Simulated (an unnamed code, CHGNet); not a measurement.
# Volume per atom of 1T (CdI2-type) PtS2 at several levels of theory

No measured value is used here.

| level (code) | value (Å³/atom) |
|---|---|
| CHGNet 0.3.0 | 22.98 |
| LDA (unnamed code) | [?] |
| PBE (unnamed code) | 24.04 |
| rVV10 (unnamed code) | 19.10 |
| r²SCAN (unnamed code) | 20.41 |
| PBE0-D4 (unnamed code) | [?] |

**Question.** Fill in the missing entries.

**Answer.** 
- LDA (unnamed code), value (Å³/atom): 16.60
- PBE0-D4 (unnamed code), value (Å³/atom): 17.62

Density-functional levels without +SOC have no spin–orbit coupling. CHGNet 0.3.0: the layers lie far apart, much as in PBE; its training data are PBE and PBE+U. CHGNet 0.3.0: the cell moved over 20 % in volume from its start. LDA: LDA has no dispersion term either, though it tends to give short spacings of layers, chains or molecules. PBE, r²SCAN: for a layered or molecular solid the relaxed cell lies over 5 % above the published volume, where the minimum can be shallow. PBE, r²SCAN: the cell comes from a level without a dispersion term, which matters for the spacing of layers, chains or molecules. Cutoffs and k meshes differ between the levels. The unnamed code's density-functional and Hartree–Fock values are scalar-relativistic unless marked +SOC, with PAW data made under PBE.

Machine-learned potentials (CHGNet 0.3.0) are trained on DFT data: a solid inside that data is no test of them.
